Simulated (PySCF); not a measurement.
Calculation: PySCF with CAM-B3LYP-D3(BJ)/def2-TZVP. Gas-phase values, no solvent. One relaxed conformer stands for a flexible species; it need not be the lowest. Excitations are Tamm–Dancoff values on a coarser integration grid. The basis has no diffuse functions, so Rydberg states are missing or too high.

Reference species (SMILES): `CC1CC1` (neutral, multiplicity 1).

- HOMO–LUMO gap = 11.64 eV
- T1 excitation (TDA) = 8.04 eV
- HOMO = -9.30 eV

Changed species: `CCC=C` (C–C–C–C torsion 120°).

**Question.** Give the shifts of the HOMO–LUMO gap, T1 excitation (TDA) and HOMO.

**Answer.** the HOMO–LUMO gap falls by 1.37 eV, to 10.27 eV; the T1 excitation (TDA) falls by 3.55 eV, to 4.49 eV; the HOMO goes up by 0.56 eV, to -8.74 eV.
